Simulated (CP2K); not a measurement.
**Si3H8 (SMILES [SiH3][SiH2][SiH3]) at GFN2-xTB**

What is the energy change on altering one bond length of Si3H8 at GFN2-xTB? 

The results are computed with CP2K 2026.2.

3 further runs of the same task are left out: 2 that didn't finish, 1 set aside as unsound or not needed.

## (1) Starting point

Si3H8 has 11 atoms, charge 0, and is taken as a singlet. SMILES: `[SiH3][SiH2][SiH3]`. The coordinates come from a PBE0-D4/def2-TZVP relaxation.

Bond lengths: Si1–Si2 2.338 Å, Si2–Si3 2.338 Å, Si1–H4 1.488 Å, Si1–H5 1.488 Å, Si1–H6 1.488 Å, Si2–H7 1.490 Å, Si2–H8 1.490 Å, Si3–H9 1.488 Å, Si3–H10 1.488 Å, Si3–H11 1.488 Å. Some angles: Si1–Si2–Si3 110.4°, Si1–Si2–H7 109.6°, Si1–Si2–H8 109.6°, Si3–Si2–H7 109.6°, Si3–Si2–H8 109.6°, Si2–Si1–H4 111.2°, Si2–Si1–H5 109.8°, Si2–Si1–H6 109.8°, Si2–Si3–H9 109.8°, Si2–Si3–H10 109.8°.

## (2) A single-point energy at GFN2-xTB

Input file mol.inp:

```
&GLOBAL
    PROJECT_NAME mol
    RUN_TYPE ENERGY
    PRINT_LEVEL MEDIUM
&END GLOBAL
&FORCE_EVAL
    METHOD QS
    &DFT
        CHARGE 0
        MULTIPLICITY 1
        ! Quickstep
        &QS
            METHOD XTB
            EPS_DEFAULT 1.0E-10
            &XTB
                GFN_TYPE TBLITE
                &TBLITE
                    METHOD GFN2
                &END TBLITE
                CHECK_ATOMIC_CHARGES F
            &END XTB
        &END QS
        &POISSON
            PERIODIC NONE
            POISSON_SOLVER ANALYTIC
        &END POISSON
        ! SCF settings
        &SCF
            SCF_GUESS ATOMIC
            EPS_SCF 1.0E-07
            MAX_SCF 150
            ADDED_MOS 8
            &DIAGONALIZATION
                ALGORITHM STANDARD
            &END DIAGONALIZATION
            &MIXING
                METHOD DIRECT_P_MIXING
                ALPHA 0.4
            &END MIXING
            &SMEAR ON
                METHOD FERMI_DIRAC
                ELECTRONIC_TEMPERATURE [K] 300
            &END SMEAR
        &END SCF
        &PRINT
            &MOMENTS
                PERIODIC F
                REFERENCE COM
                MAX_MOMENT 1
            &END MOMENTS
            &MO ON
                ENERGIES T
                OCCUPATION_NUMBERS T
                NDIGITS 6
                &EACH
                    QS_SCF 0
                &END EACH
                ADD_LAST NUMERIC
            &END MO
            &HIRSHFELD OFF
            &END HIRSHFELD
        &END PRINT
    &END DFT
    &SUBSYS
        &CELL
            ABC [angstrom] 21.2 20.3 19.7
            PERIODIC NONE
        &END CELL
        &COORD
            UNIT bohr
            Si    -2.4426033     2.5827454    -0.9926164
            Si    -0.8741306    -1.5255759    -0.5599636
            Si     3.0839008    -1.4634039     1.4035941
            H     -4.9621373     2.5846162    -2.2395522
            H     -0.6690197     4.1204344    -2.5399242
            H     -2.6882110     3.7796223     1.5394465
            H     -0.6489320    -2.7215080    -3.0994532
            H     -2.6652319    -3.0628681     0.9758357
            H      2.8647303    -0.2927942     3.9503402
            H      4.8827122     0.0600555    -0.1285959
            H      4.1188660    -4.0613238     1.6908702
        &END COORD
        &TOPOLOGY
            &CENTER_COORDINATES
            &END CENTER_COORDINATES
        &END TOPOLOGY
    &END SUBSYS
&END FORCE_EVAL
```

The run is started by

```bash
$ OMP_NUM_THREADS=1 cp2k.psmp -i mol.inp -o mol.out
```

Standard output:

```text
CP2K| version string:                                       CP2K version 2026.2
[...]
 GLOBAL| Method name                                                        CP2K
[...]
 GLOBAL| Run type                                                         ENERGY
[...]
                             - Atoms:                                         11
[...]
                             - Spherical basis functions:                     35
[...]
 Number of electrons:                                                         20
[...]
  *** SCF run converged in    15 steps ***
[...]
  Fermi energy:                                                -0.23869728555917
[...]
 TB_DIPOLE| Moment [Debye]         -0.12364021      -0.21563055      -0.07897178
 TB_DIPOLE| Derivative [a.u.]       0.00000000       0.00000000       0.00000000
[...]
 ENERGY| Total FORCE_EVAL ( QS ) energy [hartree]             -9.232698235583358
[...]
```

Run time: 0.22 s. Hardware: 1 thread of Arm Neoverse V2, shared host.

## (3) The distorted shape

Input file calc.inp:

```
&global
    project_name calc
    run_type ENERGY
    print_level MEDIUM
&end global

&force_eval
    method QUICKSTEP
    &dft
        charge 0
        multiplicity 1
        &qs
            method XTB
            eps_default 1.0E-10
            &xtb
                gfn_type TBLITE
                &tblite
                    method GFN2
                &end tblite
                check_atomic_charges F
            &end xtb
        &end qs
        &poisson
            periodic NONE
            poisson_solver ANALYTIC
        &end poisson
        &scf
            scf_guess ATOMIC
            eps_scf 1.0E-07
            max_scf 150
            added_mos 8
            &diagonalization
                algorithm STANDARD
            &end diagonalization
            &mixing
                method DIRECT_P_MIXING
                alpha 0.4
            &end mixing
            &smear ON
                method FERMI_DIRAC
                electronic_temperature [K] 300
            &end smear
        &end scf
        &print
            &moments
                periodic F
                reference COM
                max_moment 1
            &end moments
            &mo ON
                energies T
                occupation_numbers T
                ndigits 6
                &each
                    qs_scf 0
                &end each
                add_last NUMERIC
            &end mo
            &hirshfeld OFF
            &end hirshfeld
        &end print
    &end dft
    &subsys
        &cell
            abc [angstrom] 21.3 20.7 19.7
            periodic NONE
        &end cell
        &coord
            UNIT bohr
            Si    -2.6778988     3.1990569    -1.0575210
            Si    -0.8741306    -1.5255759    -0.5599636
            Si     3.0839008    -1.4634039     1.4035941
            H     -5.1974328     3.2009277    -2.3044568
            H     -0.9043152     4.7367459    -2.6048287
            H     -2.9235065     4.3959338     1.4745420
            H     -0.6489320    -2.7215080    -3.0994532
            H     -2.6652319    -3.0628681     0.9758357
            H      2.8647303    -0.2927942     3.9503402
            H      4.8827122     0.0600555    -0.1285959
            H      4.1188660    -4.0613238     1.6908702
        &end coord
        &topology
            &center_coordinates
            &end center_coordinates
        &end topology
    &end subsys
&end force_eval
```

The run is started by

```bash
$ OMP_NUM_THREADS=1 cp2k.psmp calc.inp > calc.out
```

Standard output:

```text
CP2K| version string:                                       CP2K version 2026.2
[...]
 GLOBAL| Method name                                                        CP2K
[...]
 GLOBAL| Run type                                                         ENERGY
[...]
                             - Atoms:                                         11
[...]
                             - Spherical basis functions:                     35
[...]
 Number of electrons:                                                         20
[...]
  *** SCF run converged in    15 steps ***
[...]
  Fermi energy:                                                -0.25315125259979
[...]
 TB_DIPOLE| Moment [Debye]         -0.49466662      -0.06628455      -0.25020366
 TB_DIPOLE| Derivative [a.u.]       0.00000000       0.00000000       0.00000000
[...]
 ENERGY| Total FORCE_EVAL ( QS ) energy [hartree]             -9.217857530469768
[...]
```

It took 0.22 s on 1 thread of Arm Neoverse V2, shared host.

## (4) Results

Level: GFN2-xTB.

| quantity | value |
| --- | --- |
| first shape: total energy | -9.23270 Eh |
| first shape: dipole moment (from atomic charges alone) | 0.26 D |
| first shape: HOMO energy | -9.54 eV |
| first shape: LUMO energy | -5.59 eV |
| first shape: HOMO–LUMO gap | 3.95 eV |
| first shape: dispersion energy | -19.95 kJ/mol |
| distorted shape: total energy | -9.21786 Eh |
| distorted shape: dipole moment (from atomic charges alone) | 0.56 D |
| distorted shape: HOMO energy | -9.25 eV |
| distorted shape: LUMO energy | -5.99 eV |
| distorted shape: HOMO–LUMO gap | 3.26 eV |
| distorted shape: dispersion energy | -19.77 kJ/mol |
| energy change with the Si1–Si2 bond stretched from 2.338 to 2.689 Å | 0.404 eV |

In words: With the Si1–Si2 bond stretched from 2.338 to 2.689 Å the energy rises by 0.40 eV (39.0 kJ/mol). The first shape isn't relaxed at this level, so the change isn't measured from a minimum. The dipole (first shape) comes from point charges on the atoms alone, without atomic dipoles, so it is partial. The dipole (distorted shape) comes from point charges on the atoms alone, without atomic dipoles, so it is partial.
